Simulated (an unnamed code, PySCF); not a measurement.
Species: BCl (charge 0, singlet). SMILES: [B]Cl
Coordinates optimised at B3LYP-D3(BJ)/def2-TZVP (unnamed code):
```xyz
2

B      0.0000     0.0000    -1.3302
Cl     0.0000     0.0000     0.3912
```
Charge 0, spin multiplicity 1.
Unstable Hartree-Fock reference: [B]Cl.

Quantity: enthalpy of formation at 298 K (from the atomisation energy, B3LYP-D3(BJ)/def2-TZVP harmonic zero-point and thermal terms from PySCF, and the atoms' enthalpies of formation in the G2/97 table, which holds older values for B and Si; no spin-orbit terms, and no core term in the frozen-core levels), in kcal/mol. Correlated levels leave the core frozen unless marked. Open shells are spin-unrestricted. No spin-orbit coupling. Non-relativistic. The coupled-cluster limit lacks core correlation, which all-electron functionals hold. CBS marks a two-point X^-3 extrapolation of the correlation energy; Hartree-Fock from the larger set (for Q and 5 zeta extrapolated as (X+1)exp(-9√X)). [CCSD(T)-MP2]/basis is that difference in the basis named.

| level | program | enthalpy of formation at 298 K (kcal/mol) | minus last row |
|---|---|---|---|
| HF/STO-3G | unnamed code | 66.3 | 22.5 |
| HF/aug-cc-pV(T+d)Z | unnamed code | 79.5 | 35.7 |
| HF/def2-TZVPP | unnamed code | 79.3 | 35.5 |
| HF/def2-QZVPPD | unnamed code | 79.3 | 35.5 |
| BLYP-D4/def2-TZVPD | unnamed code + dftd4 | 45.0 | 1.2 |
| M06-2X/def2-TZVPD | PySCF | 42.9 | -0.9 |
| MP2/cc-pV(T+d)Z | unnamed code | 43.3 | -0.5 |
| RI-MP2/aug-cc-pV(Q+d)Z | unnamed code | 40.5 | -3.3 |
| RI-MP2/def2-QZVPPD | unnamed code | 40.8 | -3.0 |
| SCS-MP2/def2-SVPD | unnamed code | 51.2 | 7.4 |
| SCS-MP2/aug-cc-pV(Q+d)Z | unnamed code | 44.4 | 0.6 |
| CCSD/aug-cc-pV(T+d)Z | unnamed code | 51.9 | 8.1 |
| RI-MP2/CBS(aug-cc-pV(T+d)Z,aug-cc-pV(Q+d)Z)+[CCSD(T)-MP2]/aug-cc-pV(D+d)Z | unnamed code | 43.8 | 0.0 |
| RI-MP2/CBS(def2-TZVPPD,def2-QZVPPD)+[CCSD(T)-MP2]/def2-QZVPPD | unnamed code | 44.2 | 0.4 |
| CCSD(T)/CBS(cc-pV(Q+d)Z,cc-pV(5+d)Z) | unnamed code | 43.8 | 0.0 |
